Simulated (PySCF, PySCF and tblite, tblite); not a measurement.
# C4H8: conformers and averaged spectra

Which conformers does C4H8 (`C=CCC`) populate, and what do their averaged NMR parameters look like?

Programs: PySCF 2.14.0 with density-fitted response routines of our own, and tblite 0.8.0. All values are computed, except where a source is named. Atoms count from 0 throughout.

## 1. The molecule as given

12 atoms, charge 0, multiplicity 1; geometry from: MMFF94s geometry.

Bonds of the start (Å): C0–C1 1.35, C0–H4 1.08, C0–H5 1.08, C1–C2 1.50, C1–H6 1.09, C2–C3 1.54, C2–H7 1.10, C2–H8 1.10, C3–H10 1.09, C3–H11 1.11, C3–H9 1.08.

## 2. GFN2-xTB relaxation, conformer 1

What the job is given:

```
{"job": {"xc": "GFN2-xTB", "basis": "xTB", "kind": "relax"}, "charge": 0, "multiplicity": 1}
C      1.885500     0.440100    -0.614300
C      0.735100     0.596100     0.068200
C     -0.219300    -0.524700     0.357100
C     -1.590700    -0.230900    -0.270800
H      2.540500     1.284000    -0.769200
H      2.165500    -0.515700    -1.033800
H      0.492900     1.574900     0.477000
H     -0.329600    -0.628800     1.442900
H      0.155200    -1.478500    -0.029700
H     -1.523500    -0.144200    -1.346700
H     -2.023500     0.685800     0.132300
H     -2.286800    -1.058700    -0.036600
```

Run with:

```bash
OMP_NUM_THREADS=1 python ens_run.py task.json out
```

This one command runs the whole study; its stages follow in the order run.

What it wrote:

```text
step      E/eV     max force
  0    -342.98262    1.577
  1    -343.00219    1.428
  2    -343.01953    0.228
  3    -343.02267    0.142
  4    -343.02518    0.087
  5    -343.02560    0.082
  6    -343.02642    0.067
  7    -343.02668    0.046
  8    -343.02685    0.027
  9    -343.02685    0.027
 10    -343.02690    0.025
 11    -343.02707    0.046
 12    -343.02713    0.035
 13    -343.02724    0.042
 14    -343.02745    0.042
 15    -343.02754    0.027
 16    -343.02766    0.026
 17    -343.02773    0.022
 18    -343.02779    0.022
 19    -343.02782    0.024
 20    -343.02785    0.017
 21    -343.02787    0.010
 22    -343.02788    0.010
 23    -343.02790    0.012
 24    -343.02791    0.012
 25    -343.02792    0.011
 26    -343.02793    0.009
 27    -343.02794    0.009
 28    -343.02794    0.008
 29    -343.02795    0.007
 30    -343.02795    0.006
 31    -343.02796    0.006
 32    -343.02796    0.005
 33    -343.02797    0.006
 34    -343.02797    0.007
 35    -343.02798    0.005
 36    -343.02798    0.004
 37    -343.02798    0.004
 38    -343.02798    0.005
 39    -343.02799    0.004
 40    -343.02799    0.006
 41    -343.02799    0.007
 42    -343.02800    0.007
 43    -343.02800    0.008
 44    -343.02801    0.009
 45    -343.02803    0.012
 46    -343.02804    0.014
 47    -343.02805    0.012
 48    -343.02807    0.011
 49    -343.02808    0.010
 50    -343.02810    0.011
 51    -343.02811    0.008
 52    -343.02812    0.006
 53    -343.02812    0.007
 54    -343.02813    0.007
 55    -343.02813    0.004
 56    -343.02813    0.002
```

Relaxing gained 0.046 eV and moved the atoms by 0.04 Å on average (rms).

**GFN2-xTB relaxation, conformer 2**

What the job is given:

```
{"job": {"xc": "GFN2-xTB", "basis": "xTB", "kind": "relax"}, "charge": 0, "multiplicity": 1}
C      1.749400    -0.244700    -0.189900
C      0.619800    -0.864300     0.195000
C     -0.785700    -0.400600     0.047300
C     -0.993900     0.954300    -0.653200
H      2.713600    -0.691500    -0.006500
H      1.720000     0.719600    -0.692200
H      0.733800    -1.829800     0.697100
H     -1.244900    -0.344400     1.044200
H     -1.339600    -1.164500    -0.517100
H     -0.601300     0.932400    -1.661000
H     -0.505600     1.752500    -0.092700
H     -2.064300     1.180300    -0.702300
```

What it wrote:

```text
step      E/eV     max force
  0    -342.95711    1.580
  1    -342.97450    1.269
  2    -342.98767    0.244
  3    -342.98984    0.154
  4    -342.99200    0.090
  5    -342.99258    0.082
  6    -342.99361    0.085
  7    -342.99417    0.078
  8    -342.99462    0.060
  9    -342.99490    0.053
 10    -342.99526    0.058
 11    -342.99573    0.085
 12    -342.99632    0.084
 13    -342.99691    0.075
 14    -342.99743    0.068
 15    -342.99784    0.050
 16    -342.99811    0.039
 17    -342.99811    0.039
 18    -342.99820    0.023
 19    -342.99827    0.041
 20    -342.99830    0.028
 21    -342.99832    0.020
 22    -342.99834    0.010
 23    -342.99835    0.011
 24    -342.99836    0.007
 25    -342.99836    0.006
 26    -342.99836    0.006
 27    -342.99837    0.006
 28    -342.99837    0.005
 29    -342.99837    0.005
 30    -342.99837    0.005
 31    -342.99837    0.006
 32    -342.99838    0.004
 33    -342.99838    0.003
```

Relaxing gained 0.041 eV and moved the atoms by 0.04 Å on average (rms).

## 3. DFT optimisation, start 1: PBE0-D3(BJ)/def2-SVP

What the job is given:

```
{"job": {"kind": "geom", "xc": "PBE0", "basis": "def2-SVP", "d3": "d3bj", "grid": 1, "maxiter": 40}, "charge": 0, "multiplicity": 1}
C      1.875157     0.444123    -0.598679
C      0.740586     0.582234     0.060112
C     -0.220405    -0.528004     0.343439
C     -1.596277    -0.232485    -0.252859
H      2.535646     1.274464    -0.783052
H      2.196002    -0.512274    -0.979028
H      0.439625     1.554810     0.429167
H     -0.320751    -0.643833     1.426908
H      0.164987    -1.464810    -0.063341
H     -1.524680    -0.129568    -1.333414
H     -1.997973     0.693111     0.154040
H     -2.290719    -1.038454    -0.026963
```

What it wrote:

```text
step      E/eV     max force
  0     -4269.76492   0.8206
  1     -4269.80717   0.1625
  2     -4269.80771   0.0086
```

Wall time 8.6 s (1 thread of Arm Neoverse V1, shared host); peak memory 0.37 GiB.

Relaxing gained 0.043 eV and moved the atoms by 0.03 Å on average (rms).

## 4. DFT optimisation, start 2: PBE0-D3(BJ)/def2-SVP

What the job is given:

```
{"job": {"kind": "geom", "xc": "PBE0", "basis": "def2-SVP", "d3": "d3bj", "grid": 1, "maxiter": 40}, "charge": 0, "multiplicity": 1}
C      1.705742    -0.228241    -0.194478
C      0.620380    -0.864843     0.202633
C     -0.797006    -0.404515     0.048638
C     -1.053685     0.506987    -1.143743
H      2.687936    -0.641626    -0.037974
H      1.671103     0.726331    -0.689995
H      0.716544    -1.824581     0.697126
H     -1.087791     0.111765     0.969670
H     -1.435058    -1.291280    -0.027937
H     -0.806219     0.000917    -2.073764
H     -0.457597     1.413289    -1.069139
H     -2.103549     0.789777    -1.176782
```

What it wrote:

```text
step      E/eV     max force
  0     -4269.72330   0.7941
  1     -4269.78612   0.1958
  2     -4269.79321   0.5206
  3     -4269.79942   0.3885
  4     -4269.80264   0.3169
  5     -4269.81290   0.2586
  6     -4269.81536   0.1541
  7     -4269.81718   0.0479
  8     -4269.81840   0.0682
  9     -4269.81867   0.0173
```

It took 28 s on 1 thread of Arm Neoverse V1, shared host; peak memory 0.38 GiB.

The energy fell by 0.095 eV, and the atoms moved 0.26 Å (root mean square).

## 5. Shieldings, conformer 1: PBE0/pcSseg-1

What the job is given:

```
{"job": {"xc": "PBE0", "basis": "pcSseg-1", "kind": "nmr", "pop": true}, "charge": 0, "multiplicity": 1}
C      1.898681     0.446893    -0.601707
C      0.750716     0.580394     0.063729
C     -0.228807    -0.517688     0.336471
C     -1.609426    -0.241261    -0.251476
H      2.565734     1.296626    -0.770539
H      2.216386    -0.522134    -1.001157
H      0.471999     1.573601     0.441484
H     -0.324487    -0.647792     1.430041
H      0.167399    -1.469359    -0.054720
H     -1.559344    -0.143208    -1.346829
H     -2.032851     0.695294     0.145205
H     -2.314804    -1.052052    -0.014171
```

What it wrote:

```text
coarse grid: 9304 points
cycle   1  E = -156.9403808416  dE =  1.645e-01  |g| = 3.383e-01  |ddm| = 2.813e+00
cycle   2  E = -156.9390313419  dE =  1.349e-03  |g| = 3.559e-01  |ddm| = 5.807e-01
cycle   3  E = -156.9729461158  dE = -3.391e-02  |g| = 2.029e-02  |ddm| = 2.975e-01
cycle   4  E = -156.9729662410  dE = -2.013e-05  |g| = 1.749e-02  |ddm| = 2.936e-02
cycle   5  E = -156.9730388613  dE = -7.262e-05  |g| = 4.889e-03  |ddm| = 1.592e-02
cycle   6  E = -156.9730447231  dE = -5.862e-06  |g| = 1.094e-03  |ddm| = 4.146e-03
final grid: 87808 points
cycle   7  E = -156.9979130028  dE = -1.924e-05  |g| = 6.877e-03  |ddm| = 1.896e-02
cycle   8  E = -156.9979104936  dE =  2.509e-06  |g| = 7.610e-03  |ddm| = 1.134e-02
cycle   9  E = -156.9979255823  dE = -1.509e-05  |g| = 5.328e-04  |ddm| = 5.960e-03
cycle  10  E = -156.9979256449  dE = -6.254e-08  |g| = 2.076e-04  |ddm| = 5.476e-04
cycle  11  E = -156.9979256554  dE = -1.053e-08  |g| = 5.096e-05  |ddm| = 1.744e-04
cycle  12  E = -156.9979256560  dE = -6.069e-10  |g| = 1.239e-05  |ddm| = 4.584e-05
converged SCF energy = -156.9979256560

GIAO shielding tensors (ppm)
atom      isotropic    diamagn.    paramagn.     s11        s22        s33       span
  0 C       62.669     254.251    -191.582    -50.039     85.114    152.931    202.971
  1 C       34.160     256.697    -222.536    -90.989     42.456    151.014    242.004
  2 C      152.004     246.504     -94.500    141.383    146.299    168.331     26.948
  3 C      167.914     247.057     -79.144    157.605    162.403    183.734     26.129
  4 H       26.066      29.118      -3.052     23.266     25.079     29.853      6.587
  5 H       25.934      30.931      -4.997     22.713     25.444     29.645      6.932
  6 H       25.288      31.689      -6.401     23.048     24.685     28.133      5.084
  7 H       29.130      30.187      -1.057     25.158     27.833     34.399      9.241
  8 H       29.391      31.489      -2.098     25.697     28.823     33.652      7.954
  9 H       30.420      29.688       0.732     26.704     28.651     35.904      9.200
 10 H       30.240      29.667       0.573     26.513     28.341     35.865      9.353
 11 H       30.121      28.708       1.413     26.058     27.458     36.847     10.789
```

It took 5.9 s on 1 thread of Arm Neoverse V1, shared host; peak memory 0.51 GiB.

This run: HOMO -7.37 eV, LUMO 0.42 eV; dipole 0.39 D.

## 6. Single-point energy, conformer 1: PBE0/def2-TZVP

Changed since step 5:

```diff
@@ -1,2 +1,2 @@
-{"job": {"xc": "PBE0", "basis": "pcSseg-1", "kind": "nmr", "pop": true}, "charge": 0, "multiplicity": 1}
+{"job": {"xc": "PBE0", "basis": "def2-TZVP", "kind": "sp"}, "charge": 0, "multiplicity": 1}
 C      1.898681     0.446893    -0.601707
```

What it wrote:

```text
coarse grid: 9304 points
cycle   1  E = -157.0469775545  dE =  1.562e-01  |g| = 3.637e-01  |ddm| = 2.286e+00
cycle   2  E = -157.0427994812  dE =  4.178e-03  |g| = 3.913e-01  |ddm| = 5.781e-01
cycle   3  E = -157.0833733283  dE = -4.057e-02  |g| = 2.418e-02  |ddm| = 3.239e-01
cycle   4  E = -157.0833800347  dE = -6.706e-06  |g| = 2.346e-02  |ddm| = 3.104e-02
cycle   5  E = -157.0835136638  dE = -1.336e-04  |g| = 5.062e-03  |ddm| = 1.648e-02
cycle   6  E = -157.0835200110  dE = -6.347e-06  |g| = 9.440e-04  |ddm| = 3.844e-03
final grid: 87808 points
cycle   7  E = -157.0737431562  dE = -4.353e-05  |g| = 6.996e-03  |ddm| = 5.136e-02
cycle   8  E = -157.0737404148  dE =  2.741e-06  |g| = 7.647e-03  |ddm| = 1.098e-02
cycle   9  E = -157.0737554187  dE = -1.500e-05  |g| = 5.927e-04  |ddm| = 5.540e-03
cycle  10  E = -157.0737554774  dE = -5.873e-08  |g| = 3.526e-04  |ddm| = 5.840e-04
cycle  11  E = -157.0737555084  dE = -3.102e-08  |g| = 5.737e-05  |ddm| = 2.365e-04
cycle  12  E = -157.0737555092  dE = -7.431e-10  |g| = 1.775e-05  |ddm| = 5.510e-05
converged SCF energy = -157.0737555092
```

It took 4.2 s on 1 thread of Arm Neoverse V1, shared host; peak memory 0.74 GiB.

In short: HOMO -7.35 eV, LUMO 0.34 eV; dipole 0.42 D.

## 7. Shieldings, conformer 2: PBE0/pcSseg-1

What the job is given:

```
{"job": {"xc": "PBE0", "basis": "pcSseg-1", "kind": "nmr", "pop": false}, "charge": 0, "multiplicity": 1}
C      1.697675    -0.317160    -0.315022
C      0.618553    -0.812690     0.292608
C     -0.808895    -0.450568     0.016652
C     -1.034178     0.579660    -1.075227
H      2.702464    -0.646920    -0.039196
H      1.626741     0.433028    -1.107146
H      0.764065    -1.563164     1.079619
H     -1.262670    -0.100716     0.961936
H     -1.358682    -1.378919    -0.223849
H     -0.640845     0.231745    -2.043268
H     -0.536942     1.533109    -0.837402
H     -2.106486     0.786574    -1.205449
```

What it wrote:

```text
coarse grid: 9304 points
cycle   1  E = -156.9389799258  dE =  1.777e-01  |g| = 3.476e-01  |ddm| = 2.852e+00
cycle   2  E = -156.9349024883  dE =  4.077e-03  |g| = 3.794e-01  |ddm| = 6.088e-01
cycle   3  E = -156.9730770652  dE = -3.817e-02  |g| = 1.956e-02  |ddm| = 3.182e-01
cycle   4  E = -156.9731206508  dE = -4.359e-05  |g| = 1.391e-02  |ddm| = 2.910e-02
cycle   5  E = -156.9731633114  dE = -4.266e-05  |g| = 5.399e-03  |ddm| = 1.412e-02
cycle   6  E = -156.9731702497  dE = -6.938e-06  |g| = 1.093e-03  |ddm| = 4.352e-03
final grid: 87808 points
cycle   7  E = -156.9978512164  dE = -2.741e-05  |g| = 7.333e-03  |ddm| = 2.514e-02
cycle   8  E = -156.9978462570  dE =  4.959e-06  |g| = 8.585e-03  |ddm| = 1.261e-02
cycle   9  E = -156.9978653721  dE = -1.912e-05  |g| = 9.233e-04  |ddm| = 6.925e-03
cycle  10  E = -156.9978655701  dE = -1.981e-07  |g| = 2.690e-04  |ddm| = 8.440e-04
cycle  11  E = -156.9978655883  dE = -1.820e-08  |g| = 4.787e-05  |ddm| = 2.500e-04
cycle  12  E = -156.9978655889  dE = -5.211e-10  |g| = 1.669e-05  |ddm| = 5.316e-05
converged SCF energy = -156.9978655889

GIAO shielding tensors (ppm)
atom      isotropic    diamagn.    paramagn.     s11        s22        s33       span
  0 C       65.732     255.324    -189.592    -48.773     76.269    169.701    218.474
  1 C       35.780     255.969    -220.190    -88.247     39.901    155.684    243.932
  2 C      156.181     247.383     -91.202    143.754    156.248    168.539     24.785
  3 C      173.781     247.775     -73.993    166.975    172.476    181.893     14.918
  4 H       25.963      29.174      -3.211     23.657     25.088     29.145      5.488
  5 H       26.044      31.958      -5.914     23.102     24.666     30.365      7.263
  6 H       24.974      30.850      -5.875     23.189     24.215     27.518      4.329
  7 H       29.201      30.482      -1.282     24.584     28.059     34.960     10.376
  8 H       29.201      29.655      -0.454     24.575     28.072     34.955     10.380
  9 H       30.228      29.978       0.251     26.573     28.051     36.061      9.488
 10 H       30.212      30.716      -0.504     26.530     28.096     36.011      9.481
 11 H       30.157      28.545       1.611     25.822     27.915     36.733     10.911
```

Wall time 4.8 s (1 thread of Arm Neoverse V1, shared host); peak memory 0.53 GiB.

In short: HOMO -7.32 eV, LUMO 0.57 eV; dipole 0.48 D.

## 8. Single-point energy, conformer 2: PBE0/def2-TZVP

Changed since step 7:

```diff
@@ -1,2 +1,2 @@
-{"job": {"xc": "PBE0", "basis": "pcSseg-1", "kind": "nmr", "pop": false}, "charge": 0, "multiplicity": 1}
+{"job": {"xc": "PBE0", "basis": "def2-TZVP", "kind": "sp"}, "charge": 0, "multiplicity": 1}
 C      1.697675    -0.317160    -0.315022
```

What it wrote:

```text
coarse grid: 9304 points
cycle   1  E = -157.0454963212  dE =  1.695e-01  |g| = 3.733e-01  |ddm| = 2.296e+00
cycle   2  E = -157.0377313876  dE =  7.765e-03  |g| = 4.174e-01  |ddm| = 5.706e-01
cycle   3  E = -157.0835916260  dE = -4.586e-02  |g| = 2.118e-02  |ddm| = 3.166e-01
cycle   4  E = -157.0836728741  dE = -8.125e-05  |g| = 1.121e-02  |ddm| = 2.637e-02
cycle   5  E = -157.0836996519  dE = -2.678e-05  |g| = 4.934e-03  |ddm| = 1.056e-02
cycle   6  E = -157.0837054059  dE = -5.754e-06  |g| = 1.052e-03  |ddm| = 3.299e-03
final grid: 87808 points
cycle   7  E = -157.0736361617  dE = -5.719e-05  |g| = 7.366e-03  |ddm| = 6.459e-02
cycle   8  E = -157.0736306186  dE =  5.543e-06  |g| = 8.630e-03  |ddm| = 1.155e-02
cycle   9  E = -157.0736496845  dE = -1.907e-05  |g| = 1.135e-03  |ddm| = 6.046e-03
cycle  10  E = -157.0736499675  dE = -2.831e-07  |g| = 4.027e-04  |ddm| = 9.214e-04
cycle  11  E = -157.0736500076  dE = -4.010e-08  |g| = 6.562e-05  |ddm| = 3.100e-04
cycle  12  E = -157.0736500087  dE = -1.068e-09  |g| = 1.634e-05  |ddm| = 6.992e-05
cycle  13  E = -157.0736500088  dE = -6.514e-11  |g| = 3.794e-06  |ddm| = 1.677e-05
converged SCF energy = -157.0736500088
```

It took 4.6 s on 1 thread of Arm Neoverse V1, shared host; peak memory 0.76 GiB.

This run: HOMO -7.30 eV, LUMO 0.48 eV; dipole 0.51 D.

## 9. Averages: properties at PBE0/pcSseg-1

What the job is given:

```
{"job": {"study": "conf", "smiles": "C=CCC", "search": {"seed": 7165, "n_embed": 90, "ff_keep": 14, "window": 4.0, "nmax": 5, "temps": [250, 273.15, 298.15, 323.15, 373.15], "t_ref": 298.15, "order": 0.002, "geom": true}, "level": {"nmr": {"xc": "PBE0", "basis": "pcSseg-1"}, "sp": {"xc": "PBE0", "basis": "def2-TZVP"}}, "kind": "conf"}, "charge": 0, "multiplicity": 1}
C      1.898681     0.446893    -0.601707
C      0.750716     0.580394     0.063729
C     -0.228807    -0.517688     0.336471
C     -1.609426    -0.241261    -0.251476
H      2.565734     1.296626    -0.770539
H      2.216386    -0.522134    -1.001157
H      0.471999     1.573601     0.441484
H     -0.324487    -0.647792     1.430041
H      0.167399    -1.469359    -0.054720
H     -1.559344    -0.143208    -1.346829
H     -2.032851     0.695294     0.145205
H     -2.314804    -1.052052    -0.014171
```

What it wrote:

```text
conformer  sym    E(xTB)   E(DFT)   G(298.15 K)  weight  dipole/D
    1     C1      0.000    0.082    0.000   0.7015    0.415
    2     Cs      0.627    0.000    0.506   0.2985    0.505

mean shielding (ppm) by class
class atoms           250 K   273.15 K   298.15 K   323.15 K   373.15 K
  0 C  0             63.578      63.58     63.583     63.586     63.593
  1 C  1             34.641     34.642     34.644     34.645     34.649
  2 C  2            153.244    153.247    153.251    153.255    153.264
  3 C  3            169.656     169.66    169.665    169.671    169.684
  4 H  4             26.036     26.036     26.035     26.035     26.035
  5 H  5             25.967     25.967     25.967     25.967     25.967
  6 H  6             25.195     25.195     25.195     25.194     25.194
  7 H  7,8           29.243     29.243     29.243     29.243     29.242
  8 H  9,10,11       30.242     30.242     30.242     30.242     30.242
```

The search (ETKDG and KDG, MMFF94s, GFN2-xTB) embedded 90 structures, kept 2 distinct ones after the force field and 2 after xTB; 2 were carried on (window 4.0 kcal/mol at the search's own energies). Energies: PBE0/def2-TZVP with D3(BJ).

The conformers at 298 K:

| no. | group | mirror pair | ΔE xTB | ΔE DFT | ΔG | weight (%) | μ (D) | C0–C1–C2–C3 (°) | A, B, C (GHz) |
| --- | --- | --- | --- | --- | --- | --- | --- | --- | --- |
| 1 | C1 | yes | 0.00 | 0.08 | 0.00 | 70.2 | 0.41 | -120 | 22.81, 4.14, 4.04 |
| 2 | Cs | no | 0.63 | 0.00 | 0.51 | 29.8 | 0.51 | 0 | 15.45, 5.56, 4.30 |

Energies in kcal/mol. ΔG holds xTB vibrations and rotation, symmetry numbers and mirror pairs.

Weights (%) by temperature:

| no. | 250 K | 273 K | 298 K | 323 K | 373 K |
| --- | --- | --- | --- | --- | --- |
| 1 | 70.3 | 70.2 | 70.2 | 70.0 | 69.8 |
| 2 | 29.7 | 29.8 | 29.8 | 30.0 | 30.2 |

How the weights hang on the way they are made:

| scheme | 1 | 2 | mean μ (D) |
| --- | --- | --- | --- |
| DFT free energy | 70 | 30 | 0.44 |
| DFT energy, symmetry counted | 64 | 36 | 0.45 |
| DFT energy alone | 47 | 53 | 0.46 |
| xTB energy, symmetry counted | 85 | 15 | 0.43 |
| xTB free energy | 89 | 11 | 0.42 |
| lowest conformer only | 100 | 0 | 0.41 |
| equal weights | 50 | 50 | 0.46 |

Shifts against references run at the same level (13C TMS 184.4, 1H TMS 31.27 ppm of shielding), by class of atoms, at 298 K:

| atoms | environment | no. 1 | no. 2 | average |
| --- | --- | --- | --- | --- |
| C1 | alkene CH | 150.2 | 148.6 | 149.8 |
| C0 | terminal =CH2 carbon | 121.7 | 118.7 | 120.8 |
| C2 | allylic sp3 CH2 | 32.4 | 28.2 | 31.2 |
| C3 | methyl carbon | 16.5 | 10.6 | 14.7 |
| H6 | hydrogen on an alkene CH | 5.98 | 6.29 | 6.07 |
| H5 | hydrogen on a terminal =CH2 carbon | 5.33 | 5.22 | 5.30 |
| H4 | hydrogen on a terminal =CH2 carbon | 5.20 | 5.30 | 5.23 |
| H7, H8 | hydrogen on an allylic sp3 CH2 | 2.01 | 2.07 | 2.02 |
| H9, H10, H11 | hydrogen on a methyl carbon | 1.01 | 1.07 | 1.02 |

Effective distances for nuclear Overhauser effects, ⟨r⁻⁶⟩^(−1/6) over all pairs of two classes (Å): H4···H5 1.86; H4···H6 2.43; H7···H9 2.63; H6···H7 2.65; H5···H7 2.83; H5···H6 3.08; H5···H9 3.12; H6···H9 3.16.

(Continued in part 2 of 3.)
